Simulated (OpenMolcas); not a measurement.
# HF/ANO-R1 (DKH8) run of H2S2 (SMILES SS)

What is the vertical singlet–triplet gap of H2S2 at HF/ANO-R1 (DKH8)? 

Program for the calculation: OpenMolcas 26.06.

### Step 1. The molecule

H2S2 has 4 atoms, charge 0, and is taken as a singlet. As SMILES, `SS`. The coordinates come from a PBE0-D4/def2-TZVP relaxation.

Bond lengths: S1–S2 2.046 Å, S1–H3 1.347 Å, S2–H4 1.347 Å. Angles: S1–S2–H4 98.6°, S2–S1–H3 98.6°.

### Step 2. The energy at HF/ANO-R1 (DKH8)

File job.input:

```
* H2S2 Hartree-Fock

&GATEWAY
 Coord
 4
 bohr
 S      1.48245235    -1.49139075     0.31499845
 S      0.11379931     2.11944123     0.12729195
 H     -0.42598206    -2.55602466     1.61926852
 H     -1.17028849     1.92799308    -2.06159672
 Basis
 ANO-R1
 Group
 NoSym

&SEWARD
 Relativistic
 R08O02
 Expert

&SCF
 PrOrbitals
 1 1
```

Started as:

```console
$ export MOLCAS_MEM=1860
$ pymolcas job.input > job.log
```

Standard output:

```text
--- Start Module: gateway ---
[...]
--- Stop Module: gateway /rc=_RC_ALL_IS_WELL_ ---
--- Start Module: seward ---
[...]
 ###    WARNING:  EXPERT option is ON!                                       ###
 ###############################################################################
               SEWARD will generate:
[...]
      Basis functions           46
--- Stop Module: seward /rc=_RC_ALL_IS_WELL_ ---
[...]
--- Start Module: scf ---
[...]
       Convergence after  11 Iterations
[...]
::    Total SCF energy                               -798.4126033796
[...]
      Total spin, S                                     0.0000000000
[...]
      Total electronic charge=   34.000000
      Total            charge=   -0.000000
[...]
      Dipole Moment (debye):
      Origin of the operator (angstrom)=    0.3965    0.1560    0.1099
                   X= -1.1858E+00               Y= -4.6655E-01               Z= -3.2857E-01           Total=  1.3160E+00
      Quadrupole Moment (debye*angstrom):
[...]
--- Stop Module: scf /rc=_RC_ALL_IS_WELL_ ---
[...]
```

It took 3.9 s on 1 thread of Arm Neoverse V2, shared host; peak memory 0.39 GiB.

### Step 3. The triplet, same level

File job.inp:

```
* H2S2 Hartree-Fock

&gateway
 coord
 4
 bohr
 S      1.48245235    -1.49139075     0.31499845
 S      0.11379931     2.11944123     0.12729195
 H     -0.42598206    -2.55602466     1.61926852
 H     -1.17028849     1.92799308    -2.06159672
 basis = ANO-R1
 group = NoSym

&seward
 relativistic = R08O02
 expert

&scf
 uhf
 spin = 3
 prorbitals = 1 1
```

Started as:

```console
$ export MOLCAS_MEM=1860
$ pymolcas job.inp > job.log
```

Standard output:

```text
--- Start Module: gateway ---
[...]
--- Stop Module: gateway /rc=_RC_ALL_IS_WELL_ ---
--- Start Module: seward ---
[...]
 ###    WARNING:  EXPERT option is ON!                                       ###
 ###############################################################################
               SEWARD will generate:
[...]
      Basis functions           46
--- Stop Module: seward /rc=_RC_ALL_IS_WELL_ ---
[...]
--- Start Module: scf ---
[...]
       Convergence after  23 Iterations
[...]
::    Total SCF energy                               -798.2467988489
[...]
      Total spin, S                                     1.0123623209
[...]
      Total electronic charge=   34.000000
      Total            charge=   -0.000000
[...]
      Dipole Moment (debye):
      Origin of the operator (angstrom)=    0.3965    0.1560    0.1099
                   X= -1.5234E+00               Y= -5.9935E-01               Z= -4.2210E-01           Total=  1.6906E+00
      Quadrupole Moment (debye*angstrom):
[...]
--- Stop Module: scf /rc=_RC_ALL_IS_WELL_ ---
[...]
```

Run time: 4.5 s. Hardware: 1 thread of Arm Neoverse V2, shared host; peak memory 0.39 GiB.

### Step 4. What came out

Level: HF/ANO-R1 (DKH8).

| quantity | value |
| --- | --- |
| singlet: total energy | -798.41260 Eh |
| singlet: dipole moment | 1.32 D |
| singlet: HOMO energy | -10.18 eV |
| singlet: LUMO energy | 2.53 eV |
| singlet: HOMO–LUMO gap | 12.71 eV |
| triplet: total energy | -798.24680 Eh |
| triplet: dipole moment | 1.69 D |
| triplet: HOMO energy (highest over α and β) | -5.65 eV |
| triplet: LUMO energy (lowest over α and β) | -1.05 eV |
| triplet: ⟨S²⟩ | 2.037 |
| vertical energy of the triplet above the singlet | 4.512 eV |

What this shows: At this shape the triplet lies 4.51 eV (104 kcal/mol) above the singlet.
